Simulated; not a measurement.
Job for the program: R-CCSD(T)/aug-cc-pVDZ on C2H8O2 (a complex), monomers drawn apart or pushed together.

Input:
```yaml
crystal:
  periodic: [false, false, false]
  atoms:
    - {symbol: C, position_ang: [0.67965386, 0.15442824, -0.06062472]}
    - {symbol: O, position_ang: [-0.51370295, 0.21170296, 0.72398516]}
    - {symbol: H, position_ang: [1.01781459, -0.87471143, -0.20691514]}
    - {symbol: H, position_ang: [1.44326810, 0.69474244, 0.49463225]}
    - {symbol: H, position_ang: [0.53995054, 0.63631019, -1.03192095]}
    - {symbol: H, position_ang: [-1.21288817, -0.27053569, 0.27076375]}
    - {symbol: C, position_ang: [0.65451960, -0.04703555, 5.64271801]}
    - {symbol: O, position_ang: [0.55332479, -1.08296420, 4.68486986]}
    - {symbol: H, position_ang: [1.25309911, 0.79845908, 5.28106049]}
    - {symbol: H, position_ang: [1.14841713, -0.46010558, 6.52266383]}
    - {symbol: H, position_ang: [-0.32745501, 0.33366122, 5.94893577]}
    - {symbol: H, position_ang: [0.12808881, -0.72489356, 3.88910896]}
basis:
  gaussian:
    orbitals: aug-cc-pVDZ
magnetization: {spin_polarized: false}
correlation: {method: ccsd_t, electrons: outside_noble_gas}
scf: {lower_state_search: off}
```

Program output:

```
WARN dft: RAYON_NUM_THREADS=1 ignored (pool sized by the plan → 1); use --threads N
Functional definition: HF
these checks for a lower state are left out or cut short: stability, starts, cluster_reference, orbital_swaps, neighbouring_geometries, increment
integrals: 0.53 GiB planned
1582 factors; integrals over basis functions are off by at most 8.4e-4 eV
mean field: 0.49 GiB planned
mean field evaluation 1: about -6258.1209 eV, gradient 4.2e1 eV
mean field evaluation 2: about -6258.2256 eV, gradient 4.3e1 eV
mean field evaluation 4: about -6261.9702 eV, gradient 3.8e0 eV
mean field evaluation 8: about -6262.0154 eV, gradient 2.0e-1 eV
mean field -6262.01562448 eV, -230.1248296532 hartree, gradient 2.7e-6 eV, S^2 0.000000; 0 other end points of the search recorded, 0 dependent functions left out
4 core orbitals not correlated
reference -6262.01562448 eV, -230.1248296532 hartree; 14, 14 occupied and 146, 146 virtual orbitals, 1582 factors
second order -19.62490781 eV of doubles, -0.00000000 eV of singles
coupled cluster: 1.66 GiB planned
cycle   1  -20.28427393 eV  change   -6.6e-1 eV  update   9.6e-2
cycle   2  -20.77211213 eV  change   -4.9e-1 eV  update   2.7e-2
cycle   3  -20.89523839 eV  change   -1.2e-1 eV  update   1.3e-2
cycle   4  -20.89094391 eV  change    4.3e-3 eV  update   2.7e-3
cycle   5  -20.89075569 eV  change    1.9e-4 eV  update   1.0e-3
cycle   6  -20.89127893 eV  change   -5.2e-4 eV  update   3.3e-4
cycle   7  -20.89114431 eV  change    1.3e-4 eV  update   1.1e-4
cycle   8  -20.89108944 eV  change    5.5e-5 eV  update   4.0e-5
cycle   9  -20.89109379 eV  change   -4.3e-6 eV  update   1.5e-5
perturbative correction -0.57186585 eV, -0.0210156825 hartree
Total energy: -6283.47858412 eV, -230.9135788718 hartree
Checks for a lower state left out: stability, starts, cluster_reference, orbital_swaps, neighbouring_geometries, increment
```

The calculation finished and met its thresholds.

Cost: very roughly 70 core-seconds.
